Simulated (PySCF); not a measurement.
**2-pentanol: runs on many settings**

Which settings matter for 2-pentanol (`CCC[C@@H](C)O`), and how do bad ones show?

Programs: PySCF 2.14.0, with density-fitted response routines of our own. Each step states its level of theory. These are calculated values for one molecule in the gas phase, unless marked as measured. Atoms are numbered from 0 throughout.

## 1. Starting geometry

18 atoms, charge 0, multiplicity 1; geometry from: GFN2-xTB.

Bonds of the start (Å): C0–C1 1.52, C1–C2 1.53, C2–C3 1.53, C3–C4 1.53, C3–O5 1.42, C0–H6 1.09, C0–H7 1.09, C0–H8 1.09, C1–H9 1.09, C1–H10 1.09, C2–H11 1.09, C2–H12 1.09, C3–H13 1.10, C4–H14 1.09, C4–H15 1.09, C4–H16 1.09, O5–H17 0.96.

## 2. Indirect couplings: BP86/6-31G

What the job is given:

```
{"job": {"kind": "j", "xc": "BP86", "basis": "6-31G"}, "charge": 0, "multiplicity": 1}
C      2.525651    -0.292788    -0.825224
C      1.437082    -0.065822     0.215772
C      0.052786     0.011750    -0.423136
C     -1.047248     0.237303     0.615516
C     -2.411016     0.422382    -0.050849
O     -1.053164    -0.882156     1.481576
H      3.500988    -0.361590    -0.349003
H      2.344381    -1.215375    -1.372446
H      2.549821     0.529284    -1.538191
H      1.439578    -0.881041     0.940098
H      1.637721     0.862950     0.755583
H      0.024885     0.826833    -1.148846
H     -0.155927    -0.923433    -0.945485
H     -0.807380     1.145045     1.197074
H     -2.389380     1.271177    -0.728501
H     -3.182378     0.599224     0.697738
H     -2.671191    -0.471787    -0.612841
H     -1.803968    -0.805640     2.079508
```

With the program's defaults for keys left out, this is: BP86/6-31G indirect spin-spin coupling, non-relativistic, gas phase.

Started as:

```sh
$ OMP_NUM_THREADS=1 python probes_run.py task.json out
```

The driver reads the jobs from task.json and runs them one after another.

Output:

```text
coarse grid: 13960 points
cycle   1  E = -272.7917387128  dE =  4.054e-01  |g| = 8.588e-01  |ddm| = 3.550e+00
cycle   2  E = -272.4685041330  dE =  3.232e-01  |g| = 1.491e+00  |ddm| = 2.839e+00
cycle   3  E = -272.9570500122  dE = -4.885e-01  |g| = 1.766e-01  |ddm| = 2.095e+00
cycle   4  E = -272.9637869281  dE = -6.737e-03  |g| = 4.453e-02  |ddm| = 2.285e-01
cycle   5  E = -272.9642640797  dE = -4.772e-04  |g| = 6.081e-03  |ddm| = 5.336e-02
cycle   6  E = -272.9642753540  dE = -1.127e-05  |g| = 2.434e-03  |ddm| = 1.373e-02
cycle   7  E = -272.9642767710  dE = -1.417e-06  |g| = 5.890e-04  |ddm| = 2.842e-03
final grid: 131712 points
cycle   8  E = -272.8969351522  dE = -3.631e-05  |g| = 9.519e-03  |ddm| = 3.316e-02
cycle   9  E = -272.8969001301  dE =  3.502e-05  |g| = 1.524e-02  |ddm| = 2.406e-02
cycle  10  E = -272.8969566037  dE = -5.647e-05  |g| = 1.709e-03  |ddm| = 1.567e-02
cycle  11  E = -272.8969572365  dE = -6.329e-07  |g| = 1.491e-04  |ddm| = 1.868e-03
cycle  12  E = -272.8969572081  dE =  2.839e-08  |g| = 3.248e-05  |ddm| = 3.068e-04
cycle  13  E = -272.8969572084  dE = -2.888e-10  |g| = 1.280e-05  |ddm| = 6.012e-05
converged SCF energy = -272.8969572084

Indirect spin-spin couplings (Hz)
  i      j    bonds     total        FC       PSO       DSO        SD
  0 C    1 C    1     41.312    41.195    -0.062     0.178         -
  0 C    2 C    2     -0.184    -0.057    -0.141     0.014         -
  0 C    3 C    3      6.345     6.385     0.008    -0.048         -
  0 C    6 H    1    133.786   131.919     1.169     0.698         -
  0 C    7 H    1    135.600   133.762     1.108     0.729         -
  0 C    8 H    1    134.392   132.530     1.133     0.729         -
  0 C    9 H    2     -3.534    -3.529     0.174    -0.180         -
  0 C   10 H    2     -3.430    -3.420     0.174    -0.185         -
  0 C   11 H    3      2.419     2.373     0.015     0.031         -
  0 C   12 H    3      2.086     2.036     0.010     0.040         -
  0 C   13 H    4     -0.459    -0.384     0.120    -0.195         -
  0 C   15 H    5      0.151     0.264     0.118    -0.231         -
  0 C   17 H    5     -0.210     0.010     0.137    -0.358         -
  1 C    2 C    1     43.554    43.673    -0.348     0.229         -
  1 C    3 C    2     -0.694    -0.639    -0.101     0.045         -
  1 C    4 C    3      4.526     4.574     0.011    -0.059         -
  1 C    5 O    3     -1.777    -1.810     0.049    -0.016         -
  1 C    6 H    2     -3.214    -3.214     0.175    -0.175         -
  1 C    7 H    2     -3.873    -3.908     0.192    -0.157         -
  1 C    8 H    2     -4.120    -4.130     0.170    -0.160         -
  1 C    9 H    1    146.236   144.437     0.784     1.015         -
  1 C   10 H    1    139.792   137.831     0.954     1.007         -
  1 C   11 H    2     -3.825    -3.865     0.110    -0.070         -
  1 C   12 H    2     -2.990    -3.068     0.124    -0.046         -
  1 C   13 H    3      3.298     3.150     0.010     0.139         -
  1 C   15 H    4      1.324     1.480     0.128    -0.283         -
  1 C   16 H    4     -0.347    -0.246     0.113    -0.214         -
  1 C   17 H    4     -0.167     0.175     0.112    -0.453         -
  2 C    3 C    1     50.005    50.394    -0.662     0.272         -
  2 C    4 C    2      0.748     0.864    -0.136     0.020         -
  2 C    5 O    2    -10.210   -10.260     0.065    -0.016         -
  2 C    6 H    3     10.427    10.671     0.146    -0.391         -
  2 C    7 H    3      2.569     2.513    -0.020     0.075         -
  2 C    8 H    3      2.223     2.175    -0.014     0.062         -
  2 C    9 H    2     -3.964    -4.034     0.089    -0.018         -
  2 C   10 H    2     -3.036    -3.068     0.078    -0.046         -
  2 C   11 H    1    140.682   138.691     0.901     1.091         -
  2 C   12 H    1    144.623   142.744     0.763     1.117         -
  2 C   13 H    2     -0.761    -0.791     0.024     0.006         -
  2 C   14 H    3      1.179     1.131    -0.033     0.082         -
  2 C   15 H    3      7.836     8.099     0.139    -0.403         -
  2 C   16 H    3      2.785     2.747    -0.040     0.078         -
  2 C   17 H    3      9.246     9.742     0.192    -0.688         -
  3 C    4 C    1     42.559    42.796    -0.469     0.231         -
  3 C    5 O    1     21.635    22.379    -0.598    -0.145         -
  3 C    6 H    4      0.993     1.113     0.116    -0.237         -
  3 C    7 H    4     -0.380    -0.313     0.099    -0.167         -
  3 C    8 H    4     -0.326    -0.253     0.079    -0.152         -
  3 C    9 H    3      1.505     1.460    -0.064     0.109         -
  3 C   10 H    3      2.466     2.380    -0.075     0.161         -
  3 C   11 H    2      0.338     0.229     0.048     0.062         -
  3 C   12 H    2     -4.938    -5.012     0.007     0.067         -
  3 C   13 H    1    153.916   152.407     0.210     1.300         -
  3 C   14 H    2     -0.730    -0.832     0.128    -0.027         -
  3 C   15 H    2     -3.935    -3.887    -0.000    -0.048         -
  3 C   16 H    2     -4.844    -4.861     0.038    -0.021         -
  3 C   17 H    2      0.743     0.906     0.219    -0.382         -
  4 C    5 O    2      0.184    -0.393     0.571     0.005         -
  4 C    6 H    5      0.199     0.305     0.119    -0.225         -
  4 C    9 H    4     -0.501    -0.370     0.131    -0.261         -
  4 C   10 H    4     -0.429    -0.344     0.119    -0.204         -
  4 C   11 H    3      1.790     1.707    -0.004     0.087         -
  4 C   12 H    3      2.268     2.239    -0.009     0.039         -
  4 C   13 H    2      2.325     2.409     0.019    -0.102         -
  4 C   14 H    1    134.148   132.275     1.091     0.781         -
  4 C   15 H    1    133.633   131.641     1.199     0.793         -
  4 C   16 H    1    139.380   137.577     0.998     0.805         -
  4 C   17 H    3      0.992     0.858     0.078     0.056         -
  5 O    8 H    5     -0.422    -0.468    -0.075     0.122         -
  5 O   11 H    3     -8.364    -8.540    -0.078     0.254         -
  5 O   12 H    3     -1.763    -1.582    -0.128    -0.053         -
  5 O   13 H    2     -3.236    -3.021    -0.301     0.086         -
  5 O   14 H    3     -2.064    -2.457     0.125     0.267         -
  5 O   15 H    3     -0.670    -0.608    -0.088     0.027         -
  5 O   16 H    3     -0.381    -0.499     0.111     0.007         -
  5 O   17 H    1    -48.108   -37.476   -10.019    -0.613         -
  6 H    7 H    2    -17.085   -15.617     1.073    -2.541         -
  6 H    8 H    2    -16.925   -15.464     1.075    -2.537         -
  6 H    9 H    3      3.112     3.420     0.065    -0.373         -
  6 H   10 H    3      2.645     3.002     0.079    -0.435         -
  6 H   11 H    4     -1.165    -0.289     0.572    -1.448         -
  6 H   12 H    4     -1.127    -0.281     0.555    -1.401         -
  6 H   13 H    5     -0.488    -0.099     0.369    -0.757         -
  6 H   14 H    6     -0.390     0.019     0.351    -0.760         -
  6 H   15 H    6     -0.187     0.301     0.399    -0.887         -
  6 H   16 H    6     -0.391     0.040     0.368    -0.799         -
  6 H   17 H    6     -0.676     0.093     0.419    -1.188         -
  7 H    8 H    2    -16.520   -15.110     1.033    -2.444         -
  7 H    9 H    3      3.169     3.483     0.089    -0.403         -
  7 H   10 H    3     11.592    13.333     1.034    -2.776         -
  7 H   11 H    4     -0.451    -0.160     0.104    -0.395         -
  7 H   12 H    4      0.435    -0.323    -0.706     1.464         -
  7 H   13 H    5     -0.508     0.056     0.509    -1.073         -
  7 H   14 H    6     -0.240     0.001     0.239    -0.481         -
  7 H   15 H    6     -0.405     0.048     0.369    -0.821         -
  7 H   17 H    6     -0.825     0.002     0.398    -1.225         -
  8 H    9 H    3     11.978    13.694     1.031    -2.746         -
  8 H   10 H    3      3.473     3.801     0.075    -0.404         -
  8 H   11 H    4      0.387    -0.310    -0.668     1.365         -
  8 H   12 H    4     -0.464    -0.151     0.127    -0.441         -
  8 H   13 H    5     -0.197     0.036     0.232    -0.464         -
  8 H   15 H    6     -0.426    -0.003     0.355    -0.778         -
  8 H   16 H    6     -0.229     0.002     0.234    -0.465         -
  8 H   17 H    6     -0.654     0.193     0.495    -1.341         -
  9 H   10 H    2    -16.324   -15.401     0.857    -1.779         -
  9 H   11 H    3     10.522    12.122     1.024    -2.624         -
  9 H   12 H    3      3.600     3.655    -0.024    -0.032         -
  9 H   13 H    4     -0.379    -0.230     0.044    -0.194         -
  9 H   14 H    5     -0.631     0.003     0.522    -1.156         -
  9 H   15 H    5     -0.713    -0.100     0.439    -1.053         -
  9 H   16 H    5     -0.397     0.023     0.316    -0.737         -
  9 H   17 H    5     -1.473    -0.112     0.283    -1.644         -
 10 H   11 H    3      3.127     3.291     0.036    -0.200         -
 10 H   12 H    3      9.869    11.462     1.030    -2.623         -
 10 H   13 H    4      0.589    -0.394    -0.810     1.793         -
 10 H   14 H    5     -0.202     0.033     0.201    -0.436         -
 10 H   15 H    5     -0.588    -0.120     0.383    -0.851         -
 10 H   16 H    5     -0.525     0.100     0.525    -1.149         -
 10 H   17 H    5     -0.949     0.064     0.408    -1.421         -
 11 H   12 H    2    -15.965   -15.125     0.821    -1.661         -
 11 H   13 H    3      1.124     1.198     0.049    -0.122         -
 11 H   14 H    4      1.038     0.208    -0.769     1.599         -
 11 H   15 H    4     -0.466     0.387     0.561    -1.413         -
 11 H   16 H    4     -0.412    -0.208     0.051    -0.255         -
 11 H   17 H    4      1.356     2.893     0.860    -2.397         -
 12 H   13 H    3      7.767     9.334     1.034    -2.602         -
 12 H   14 H    4     -0.468    -0.148     0.154    -0.473         -
 12 H   15 H    4     -1.270    -0.379     0.587    -1.478         -
 12 H   16 H    4      0.471    -0.309    -0.686     1.465         -
 12 H   17 H    4     -2.030    -0.333     0.597    -2.294         -
 13 H   14 H    3      1.054     1.214     0.053    -0.213         -
 13 H   15 H    3      3.763     3.939     0.023    -0.200         -
 13 H   16 H    3      9.313    10.983     1.026    -2.696         -
 13 H   17 H    3     -0.503     0.173     0.176    -0.852         -
 14 H   15 H    2    -17.508   -16.191     1.063    -2.379         -
 14 H   16 H    2    -17.359   -16.007     1.012    -2.363         -
 14 H   17 H    4     -2.021    -0.891     0.661    -1.791         -
 15 H   16 H    2    -15.979   -14.703     1.039    -2.314         -
 15 H   17 H    4      0.922    -0.169    -0.750     1.841         -
 16 H   17 H    4     -0.542    -0.180     0.037    -0.399         -
```

Wall time 9.2 s (1 thread of Arm Neoverse V2, shared host).

The basis is not made for couplings: without tight functions at the nuclei these values are rough.

Beyond four bonds or across contacts, the largest of 1 Hz or more: H9–H17 -1.5 Hz.

A choice of the couplings up to four bonds, sorted by the number of bonds, with means over like pairs; isotopes 13C, 1H, 17O:

| pair | bonds | J (Hz) | Fermi contact (Hz) | dihedral (°) |
| --- | --- | --- | --- | --- |
| C3–H13 | 1 | 153.9 | 152.4 | – |
| C1–H9 | 1 | 146.2 | 144.4 | – |
| C2–H12 | 1 | 144.6 | 142.7 | – |
| C2–H11 | 1 | 140.7 | 138.7 | – |
| C1–H10 | 1 | 139.8 | 137.8 | – |
| C4–H14 | 1 | 135.7 | 133.8 | – |
| C0–H6 | 1 | 134.6 | 132.7 | – |
| C2–C3 | 1 | 50.0 | 50.4 | – |
| O5–H17 | 1 | -48.1 | -37.5 | – |
| H14–H15 | 2 | -16.9 | -15.6 | – |
| H6–H7 | 2 | -16.8 | -15.4 | – |
| H9–H10 | 2 | -16.3 | -15.4 | – |
| H11–H12 | 2 | -16.0 | -15.1 | – |
| C2–O5 | 2 | -10.2 | -10.3 | – |
| C3–H12 | 2 | -4.9 | -5.0 | – |
| C2–H9 | 2 | -4.0 | -4.0 | – |
| C1–H11 | 2 | -3.8 | -3.9 | – |
| C1–H6 | 2 | -3.7 | -3.8 | – |
| H9–H11 | 3 | 10.5 | 12.1 | 180 |
| H10–H12 | 3 | 9.9 | 11.5 | -179 |
| C2–H17 | 3 | 9.2 | 9.7 | -174 |
| O5–H11 | 3 | -8.4 | -8.5 | 176 |
| H12–H13 | 3 | 7.8 | 9.3 | 176 |
| C0–C3 | 3 | 6.3 | 6.4 | 180 |
| H6–H9 | 3 | 6.1 | 6.9 | – |
| H6–H10 | 3 | 5.9 | 6.7 | – |
| C2–H6 | 3 | 5.1 | 5.1 | – |
| H12–H17 | 4 | -2.0 | -0.3 | – |
| H11–H17 | 4 | 1.4 | 2.9 | – |

Means hide unlike values in this fixed geometry: H6–H9 from 3.1 to 12.0 Hz; H6–H10 from 2.6 to 11.6 Hz; C2–H6 from 2.2 to 10.4 Hz. They hold only if the pairs exchange fast.

The spin-dipole term was not solved, so all couplings lack that part.

The response was solved for the nuclei of C, H alone, so couplings that need other nuclei can be missing.

Quadrupole couplings from the field gradients of the same density:

| atom | isotope | eQq/h (MHz) | η |
| --- | --- | --- | --- |
| O5 | 17O | 11.3 | 0.85 |

## 3. Nuclear shieldings: PBE/ANO-RCC-VDZP

Settings changed since step 2:

```diff
@@ -1,2 +1,2 @@
-{"job": {"kind": "j", "xc": "BP86", "basis": "6-31G"}, "charge": 0, "multiplicity": 1}
+{"job": {"kind": "nmr", "xc": "PBE", "basis": "ANO-RCC-VDZP", "pop": false}, "charge": 0, "multiplicity": 1}
 C      2.525651    -0.292788    -0.825224
```

Method: GIAO PBE/ANO-RCC-VDZP NMR shielding, non-relativistic, gas phase.

Output:

```text
coarse grid: 13960 points
cycle   1  E = -272.5242723083  dE =  3.455e-01  |g| = 8.739e-01  |ddm| = 5.511e+00
cycle   2  E = -272.0742791877  dE =  4.500e-01  |g| = 1.671e+00  |ddm| = 3.004e+00
cycle   3  E = -272.6961008947  dE = -6.218e-01  |g| = 2.241e-01  |ddm| = 2.207e+00
cycle   4  E = -272.7064972693  dE = -1.040e-02  |g| = 6.594e-02  |ddm| = 2.676e-01
cycle   5  E = -272.7074591631  dE = -9.619e-04  |g| = 1.250e-02  |ddm| = 7.642e-02
cycle   6  E = -272.7074936799  dE = -3.452e-05  |g| = 4.869e-03  |ddm| = 1.724e-02
cycle   7  E = -272.7074990298  dE = -5.350e-06  |g| = 1.132e-03  |ddm| = 5.445e-03
final grid: 131712 points
cycle   8  E = -272.7000693249  dE = -6.078e-05  |g| = 1.733e-02  |ddm| = 7.488e-02
cycle   9  E = -272.6999304315  dE =  1.389e-04  |g| = 3.040e-02  |ddm| = 4.489e-02
cycle  10  E = -272.7001374352  dE = -2.070e-04  |g| = 3.461e-03  |ddm| = 2.931e-02
cycle  11  E = -272.7001399251  dE = -2.490e-06  |g| = 4.836e-04  |ddm| = 3.652e-03
cycle  12  E = -272.7001399796  dE = -5.451e-08  |g| = 8.331e-05  |ddm| = 6.076e-04
cycle  13  E = -272.7001399811  dE = -1.521e-09  |g| = 3.819e-05  |ddm| = 1.243e-04
cycle  14  E = -272.7001399815  dE = -3.590e-10  |g| = 5.642e-06  |ddm| = 4.437e-05
converged SCF energy = -272.7001399815

GIAO shielding tensors (ppm)
atom      isotropic    diamagn.    paramagn.     s11        s22        s33       span
  0 C      170.099     236.836     -66.737    158.590    163.764    187.942     29.352
  1 C      160.059     240.876     -80.817    145.487    165.386    169.303     23.816
  2 C      139.091     243.273    -104.182    119.277    131.039    166.957     47.680
  3 C      111.326     240.050    -128.725     92.718    102.878    138.380     45.663
  4 C      158.027     240.701     -82.674    135.582    150.566    187.931     52.349
  5 O      252.318     378.309    -125.992    224.246    243.218    289.488     65.241
  6 H       30.372      26.946       3.427     25.952     27.915     37.250     11.298
  7 H       30.898      29.347       1.552     27.080     29.263     36.353      9.273
  8 H       30.899      29.303       1.596     27.204     29.106     36.388      9.184
  9 H       29.531      31.384      -1.853     24.079     31.223     33.291      9.213
 10 H       30.434      31.786      -1.352     25.595     30.593     35.115      9.519
 11 H       30.337      33.823      -3.486     25.852     31.811     33.348      7.497
 12 H       30.380      33.662      -3.282     26.861     31.316     32.963      6.103
 13 H       27.446      32.018      -4.572     25.561     25.943     30.834      5.274
 14 H       30.527      30.410       0.117     26.438     28.902     36.240      9.801
 15 H       30.646      29.054       1.592     27.179     28.370     36.389      9.210
 16 H       30.630      30.552       0.077     27.676     29.612     34.601      6.925
 17 H       31.050      33.663      -2.613     22.625     28.074     42.450     19.824
```

Run time: 66 s. Hardware: 1 thread of Arm Neoverse V2, shared host; peak memory 0.63 GiB.

Shifts follow as δ = σ(reference) − σ, with reference shieldings (ppm) from runs at the same level and on the same kind of geometry: ¹H TMS 31.69, ¹³C TMS 186.2, ¹⁷O H2O 331.7. The references are single molecules in the gas phase, so shifts against H2O, NH3, PH3, H3PO4 or CFCl3 are not on the usual liquid scales and can be off by tens of ppm. Atoms listed in one row are averaged.

| atoms | environment | σ (ppm) | δ (ppm) |
| --- | --- | --- | --- |
| C3 | sp3 CH bonded to O | 111.3 | 74.9 |
| C2 | sp3 CH2 | 139.1 | 47.1 |
| C4 | methyl carbon | 158.0 | 28.2 |
| C1 | sp3 CH2 | 160.1 | 26.2 |
| C0 | methyl carbon | 170.1 | 16.1 |
| H13 | hydrogen on an sp3 CH bonded to O | 27.45 | 4.25 |
| H9 | hydrogen on an sp3 CH2 | 29.53 | 2.16 |
| H11 | hydrogen on an sp3 CH2 | 30.34 | 1.36 |
| H12 | hydrogen on an sp3 CH2 | 30.38 | 1.31 |
| H10 | hydrogen on an sp3 CH2 | 30.43 | 1.26 |
| H14, H15, H16 | hydrogen on a methyl carbon | 30.60 | 1.09 |
| H6, H7, H8 | hydrogen on a methyl carbon | 30.72 | 0.97 |
| H17 | hydrogen on an alcohol oxygen | 31.05 | 0.64 |
| O5 | alcohol oxygen | 252.3 | 79.4 |

## 4. Excited states and response: revPBE/6-311G**

Settings changed since step 3:

```diff
@@ -1,2 +1,2 @@
-{"job": {"kind": "nmr", "xc": "PBE", "basis": "ANO-RCC-VDZP", "pop": false}, "charge": 0, "multiplicity": 1}
+{"job": {"kind": "uv", "xc": "revPBE", "basis": "6-311G**", "nstates": 25, "ntriplets": 5, "tda": true, "scf": {"max_cycle": 70}}, "charge": -1, "multiplicity": 1}
 C      2.525651    -0.292788    -0.825224
```

Method: revPBE/6-311G**.

Output:

```text
RuntimeError: Electron number 51 and spin 0 are not consistent
Note mol.spin = 2S = Nalpha - Nbeta, not 2S+1
```


Why it failed: Charge and multiplicity don't fit the number of electrons: an even count needs an odd multiplicity, and the reverse. The remedy is to mend the charge or the multiplicity.

## 5. NMR shieldings: PBE0/pcSseg-1

Settings changed since step 4:

```diff
@@ -1,2 +1,2 @@
-{"job": {"kind": "uv", "xc": "revPBE", "basis": "6-311G**", "nstates": 25, "ntriplets": 5, "tda": true, "scf": {"max_cycle": 70}}, "charge": -1, "multiplicity": 1}
+{"job": {"kind": "nmr", "xc": "PBE0", "basis": "pcSseg-1", "pop": true, "scf": {"conv": 1e-06}}, "charge": 0, "multiplicity": 1}
 C      2.525651    -0.292788    -0.825224
```

Method: GIAO PBE0/pcSseg-1 NMR shielding, non-relativistic, gas phase.

Output:

```text
final grid: 131712 points
cycle   1  E = -272.5256388738  dE =  4.629e-01  |g| = 6.898e-01  |ddm| = 3.452e+00
cycle   2  E = -272.4589154344  dE =  6.672e-02  |g| = 9.265e-01  |ddm| = 1.339e+00
cycle   3  E = -272.6226546783  dE = -1.637e-01  |g| = 8.480e-02  |ddm| = 8.465e-01
cycle   4  E = -272.6239442610  dE = -1.290e-03  |g| = 3.084e-02  |ddm| = 7.957e-02
cycle   5  E = -272.6241611106  dE = -2.168e-04  |g| = 4.057e-03  |ddm| = 2.710e-02
cycle   6  E = -272.6241644501  dE = -3.339e-06  |g| = 1.069e-03  |ddm| = 4.378e-03
cycle   7  E = -272.6241647052  dE = -2.551e-07  |g| = 3.069e-04  |ddm| = 1.080e-03
converged SCF energy = -272.6241647052

GIAO shielding tensors (ppm)
atom      isotropic    diamagn.    paramagn.     s11        s22        s33       span
  0 C      169.775     245.466     -75.690    158.930    162.901    187.495     28.565
  1 C      161.780     247.000     -85.219    147.656    166.688    170.997     23.342
  2 C      141.644     250.175    -108.531    122.687    133.696    168.547     45.860
  3 C      114.111     242.986    -128.876     96.248    105.074    141.010     44.762
  4 C      158.223     247.721     -89.498    136.557    150.749    187.363     50.806
  5 O      265.912     389.014    -123.102    233.645    261.674    302.416     68.771
  6 H       30.422      27.485       2.938     25.734     27.669     37.863     12.129
  7 H       30.813      29.269       1.544     26.577     29.144     36.718     10.141
  8 H       30.833      29.259       1.574     26.704     29.014     36.781     10.077
  9 H       29.654      31.425      -1.771     23.894     31.045     34.023     10.129
 10 H       30.559      31.810      -1.251     25.494     30.441     35.742     10.248
 11 H       30.571      33.775      -3.203     25.805     31.718     34.192      8.387
 12 H       30.408      33.388      -2.979     26.770     31.175     33.280      6.509
 13 H       27.812      32.182      -4.370     25.826     26.188     31.422      5.595
 14 H       30.608      29.990       0.618     26.265     28.836     36.723     10.458
 15 H       30.563      29.401       1.162     26.804     28.072     36.814     10.010
 16 H       30.438      30.084       0.354     27.158     29.074     35.081      7.924
 17 H       31.269      32.302      -1.033     22.604     27.901     43.302     20.698
```

It took 14 s on 1 thread of Arm Neoverse V2, shared host; peak memory 0.76 GiB.

This run: δ C3 72.8, C2 45.3, C4 28.7, C1 25.1, H13 3.90, H9 2.06 ppm.

(Part 1 of 2 ends here.)
